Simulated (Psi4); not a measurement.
# C5H10O (propyl vinyl ether): MP2/6-31G(d) (spherical functions)

Aim: the energy change on altering one bond length of C5H10O (propyl vinyl ether) at MP2/6-31G* (spherical functions), from 2 runs. 

The calculation is run with Psi4 1.11.

1 further run of the same task is left out (it didn't finish). Runs told in other sessions of the task aren't counted.

### 1 Starting point

C5H10O: 16 atoms, total charge 0, spin state singlet. SMILES: `C=COCCC`. The coordinates come from a PBE0-D4/def2-TZVP relaxation. This is one conformer, not always the lowest.

Bond lengths: C1–C2 1.330 Å, C2–O3 1.343 Å, O3–C4 1.413 Å, C4–C5 1.509 Å, C5–C6 1.519 Å, C1–H7 1.081 Å, C1–H8 1.081 Å, C2–H9 1.085 Å, C4–H10 1.099 Å, C4–H11 1.099 Å, C5–H12 1.094 Å, C5–H13 1.094 Å, C6–H14 1.091 Å, C6–H15 1.093 Å, C6–H16 1.093 Å. Some angles: C1–C2–O3 128.2°, C2–O3–C4 116.8°, O3–C4–C5 108.6°, C4–C5–C6 111.7°, C1–C2–H9 121.6°, O3–C2–H9 110.2°, C2–C1–H7 123.6°, C2–C1–H8 118.6°, O3–C4–H10 109.5°, O3–C4–H11 109.5°.

### 2 A single-point energy at MP2/6-31G(d) (spherical functions)

Input file c5h10o.py:

```python
import psi4

psi4.set_memory(2200000000)
psi4.set_num_threads(1)
psi4.set_output_file('run.log', False)

mol = psi4.geometry("""
0 1
C      4.92734749     0.83756441    -1.76258535
C      4.22075999     1.21178688     0.62060496
O      1.92513959     0.86933071     1.64769000
C     -0.00693529     0.00294797     0.02020117
C     -2.41565580    -0.25756967     1.52378066
C     -4.58838731    -1.18529292    -0.10573018
H      3.66278056     0.17818228    -3.22555462
H      6.86856865     1.20900898    -2.27827271
H      5.54063920     1.87551538     2.04249158
H     -0.25301543     1.34873533    -1.54124173
H      0.54826624    -1.81869132    -0.80636503
H     -2.08313959    -1.56320035     3.09181871
H     -2.87684346     1.57425525     2.36387731
H     -6.32013233    -1.36699008     0.99938166
H     -4.17567113    -3.03508913    -0.92906495
H     -4.97372137     0.11956297    -1.66099367
units au
symmetry c1
no_reorient
no_com
""")

options = {'basis': '6-31G*', 'puream': True, 'e_convergence': 1e-09, 'd_convergence': 1e-08, 'scf_type': 'pk', 'num_frozen_docc': 6, 'mp2_type': 'conv'}
psi4.set_options(options)

energy_value, wavefunction = psi4.energy("mp2", return_wfn=True)
print(f'mp2 energy: {energy_value:.10f} Eh')
for k, v in sorted(psi4.core.scalar_variables().items()):
    print(f'{k:45s} {v:18.10f}')
```

On the command line:

```console
$ python c5h10o.py
```

run.log:

```text
[...]
  Running in c1 symmetry.
[...]
  Nuclear repulsion =  237.624055496150447
[...]
  Multiplicity = 1
[...]
  Nalpha       = 24
  Nbeta        = 24
[...]
    Number of basis functions: 104
[...]
   @RHF iter   1:  -269.86292032315788   -8.68363e-01   4.21829e-03 ADIIS/DIIS
[...]
   @RHF iter  12:  -269.98827769372980   -2.08615e-11   8.11440e-09 DIIS
[...]
    Orbital Energies [Eh]
    ---------------------
    Doubly Occupied:
       1A    -20.582329     2A    -11.287732     3A    -11.277131
       4A    -11.220383     5A    -11.217046     6A    -11.203718
       7A     -1.410942     8A     -1.073121     9A     -1.012891
      10A     -0.935532    11A     -0.825534    12A     -0.770042
      13A     -0.681045    14A     -0.673053    15A     -0.652781
      16A     -0.593571    17A     -0.582633    18A     -0.543139
      19A     -0.515246    20A     -0.506632    21A     -0.502335
      22A     -0.477765    23A     -0.468413    24A     -0.337057
[...]
  @RHF Final Energy:  -269.98827769372980
   => Energetics <=
    Nuclear Repulsion Energy =            237.6240554961504472
    One-Electron Energy =                -836.5245248282425337
    Two-Electron Energy =                 328.9121916383623443
    Total Energy =                       -269.9882776937297990
[...]
 Multipole Moments:
 ------------------------------------------------------------------------------------
     Multipole            Electronic (a.u.)      Nuclear  (a.u.)        Total (a.u.)
 ------------------------------------------------------------------------------------
 L = 1.  Multiply by 2.5417464519 to convert [e a0] to [Debye]
 Dipole X            :        -24.4183635           24.1616225           -0.2567410
 Dipole Y            :         -9.2545083            9.1325550           -0.1219533
 Dipole Z            :        -13.2608522           13.0152241           -0.2456281
 Magnitude           :                                                    0.3756617
[...]
	SCS-MP2 Total Energy (a.u.)        :  -270.79107375706667
	SOS-MP2 Total Energy (a.u.)        :  -270.72426527988443
	SCSN-MP2 Total Energy (a.u.)       :  -270.34102645325191
[...]
	SOS-PI-MP2 Total Energy (a.u.)     :  -270.84692987757688
[...]
	MP2 Total Energy (a.u.)            :  -270.80202611373869
[...]
```

The script printed:

```text
mp2 energy: -270.8020261137 Eh
CURRENT CORRELATION ENERGY                         -0.8137484200
CURRENT ENERGY                                   -270.8020261137
CURRENT REFERENCE ENERGY                         -269.9882776937
DD SOLVATION ENERGY                                 0.0000000000
HF KINETIC ENERGY                                 269.9617243616
HF POTENTIAL ENERGY                              -539.9500020553
HF TOTAL ENERGY                                  -269.9882776937
HF VIRIAL RATIO                                     2.0000983596
MP2 CORRELATION ENERGY                             -0.8137484200
MP2 DOUBLES ENERGY                                 -0.8137484200
MP2 OPPOSITE-SPIN CORRELATION ENERGY               -0.6133229885
MP2 SAME-SPIN CORRELATION ENERGY                   -0.2004254315
MP2 SINGLES ENERGY                                  0.0000000000
MP2 TOTAL ENERGY                                 -270.8020261137
NUCLEAR REPULSION ENERGY                          237.6240554962
ONE-ELECTRON ENERGY                              -836.5245248282
PCM POLARIZATION ENERGY                             0.0000000000
PE ENERGY                                           0.0000000000
SCF ITERATION ENERGY                             -269.9882776937
SCF ITERATIONS                                     12.0000000000
SCF TOTAL ENERGY                                 -269.9882776937
SCS(N)-MP2 CORRELATION ENERGY                      -0.3527487595
SCS(N)-MP2 TOTAL ENERGY                          -270.3410264533
SCS-MP2 CORRELATION ENERGY                         -0.8027960633
SCS-MP2 TOTAL ENERGY                             -270.7910737571
SCS-MP2-VDW CORRELATION ENERGY                     -0.8852661410
SCS-MP2-VDW TOTAL ENERGY                         -270.8735438347
SOS-MP2 CORRELATION ENERGY                         -0.7359875862
SOS-MP2 TOTAL ENERGY                             -270.7242652799
SOS-PI-MP2 CORRELATION ENERGY                      -0.8586521838
SOS-PI-MP2 TOTAL ENERGY                          -270.8469298776
TWO-ELECTRON ENERGY                               328.9121916384
```

It took 13 s on 1 thread of Intel Xeon Platinum 8259CL at 2.50GHz (Skylake/Cascade Lake), shared host; peak memory 0.72 GiB.

### 3 The distorted shape at the same level

Input file c5h10o.xyz:

```xyz
16
C5H10O
C      2.914159     0.580759    -0.674355
C      2.540249     0.778789     0.586775
O      1.325459     0.597569     1.130285
C     -0.003670     0.001560     0.010690
C     -1.278310    -0.136300     0.806350
C     -2.428070    -0.627230    -0.055950
H      2.244979     0.231829    -1.448525
H      3.941409     0.777319    -0.947245
H      3.238699     1.130019     1.339205
H     -0.133890     0.713720    -0.815590
H      0.290130    -0.962410    -0.426710
H     -1.102350    -0.827210     1.636120
H     -1.522360     0.833060     1.250910
H     -3.344470    -0.723380     0.528850
H     -2.209670    -1.606100    -0.491640
H     -2.631980     0.063270    -0.878960
```

Input file c5h10o.py:

```python
import psi4

psi4.set_memory(2200000000)
psi4.set_num_threads(1)
psi4.core.set_output_file('output.dat', False)

with open('c5h10o.xyz') as f:
    atoms = ''.join(f.readlines()[2:])
molecule = psi4.geometry('0 1\n' + atoms + 'symmetry c1\nno_reorient\nno_com')

psi4.set_options({
    'basis': '6-31G*',
    'puream': True,
    'e_convergence': 1e-09,
    'd_convergence': 1e-08,
    'scf_type': 'pk',
    'num_frozen_docc': 6,
    'mp2_type': 'conv',
})

energy_value = psi4.energy('mp2', molecule=molecule)
print(f'total energy {energy_value:.8f} hartree = {energy_value * 27.211386:.5f} eV')
```

On the command line:

```console
$ python c5h10o.py
```

output.dat:

```text
[...]
  Running in c1 symmetry.
[...]
  Nuclear repulsion =  226.130904392927505
[...]
  Multiplicity = 1
[...]
  Nalpha       = 24
  Nbeta        = 24
[...]
    Number of basis functions: 104
[...]
   @RHF iter   1:  -269.79379196669538   -1.40797e+00   4.35670e-03 DIIS/ADIIS
[...]
   @RHF iter  13:  -269.92508803416405   -3.80851e-12   4.49207e-09 DIIS
[...]
    Orbital Energies [Eh]
    ---------------------
    Doubly Occupied:
       1A    -20.567256     2A    -11.323726     3A    -11.271970
       4A    -11.241087     5A    -11.234783     6A    -11.183514
       7A     -1.324568     8A     -1.087371     9A     -0.986526
      10A     -0.942041    11A     -0.825704    12A     -0.752411
      13A     -0.664995    14A     -0.639906    15A     -0.612290
      16A     -0.599377    17A     -0.578046    18A     -0.541682
      19A     -0.521739    20A     -0.512423    21A     -0.510217
      22A     -0.493120    23A     -0.437422    24A     -0.314559
[...]
  @RHF Final Energy:  -269.92508803416405
   => Energetics <=
    Nuclear Repulsion Energy =            226.1309043929275049
    One-Electron Energy =                -813.7785168010502730
    Two-Electron Energy =                 317.7225243739587199
    Total Energy =                       -269.9250880341640482
[...]
 Multipole Moments:
 ------------------------------------------------------------------------------------
     Multipole            Electronic (a.u.)      Nuclear  (a.u.)        Total (a.u.)
 ------------------------------------------------------------------------------------
 L = 1.  Multiply by 2.5417464519 to convert [e a0] to [Debye]
 Dipole X            :        -38.4659651           37.4927654           -0.9731997
 Dipole Y            :        -15.4666121           15.1105090           -0.3561031
 Dipole Z            :        -24.7183633           24.2447232           -0.4736401
 Magnitude           :                                                    1.1394130
[...]
	SCS-MP2 Total Energy (a.u.)        :  -270.74244716352098
	SOS-MP2 Total Energy (a.u.)        :  -270.67501075251153
	SCSN-MP2 Total Energy (a.u.)       :  -270.28115228429391
[...]
	SOS-PI-MP2 Total Energy (a.u.)     :  -270.79999787223608
[...]
	MP2 Total Energy (a.u.)            :  -270.75233286581522
[...]
```

On the terminal:

```text
total energy -270.75233287 hartree = -7367.54624 eV
```

Wall time 13 s (1 thread of Intel Xeon Platinum 8259CL at 2.50GHz (Skylake/Cascade Lake), shared host); peak memory 0.72 GiB.

### 4 Outcome

At MP2/6-31G* (spherical functions), 6 core orbitals frozen:

| quantity | value |
| --- | --- |
| first shape: total energy | -270.80203 Eh |
| first shape: HOMO energy (Hartree–Fock orbitals) | -9.17 eV |
| first shape: LUMO energy (Hartree–Fock orbitals) | 5.73 eV |
| first shape: HOMO–LUMO gap (Hartree–Fock orbitals) | 14.90 eV |
| first shape: correlation energy (6 core orbitals frozen) | -813.7 mEh |
| distorted shape: total energy | -270.75233 Eh |
| distorted shape: HOMO energy (Hartree–Fock orbitals) | -8.56 eV |
| distorted shape: LUMO energy (Hartree–Fock orbitals) | 4.26 eV |
| distorted shape: HOMO–LUMO gap (Hartree–Fock orbitals) | 12.82 eV |
| distorted shape: correlation energy (6 core orbitals frozen) | -827.2 mEh |
| energy change with the O3–C4 bond stretched from 1.413 to 1.837 Å | 1.352 eV |

**Reading.** With the O3–C4 bond stretched from 1.413 to 1.837 Å the energy rises by 1.35 eV (130 kJ/mol). The first shape isn't relaxed at this level, so the change isn't measured from a minimum.
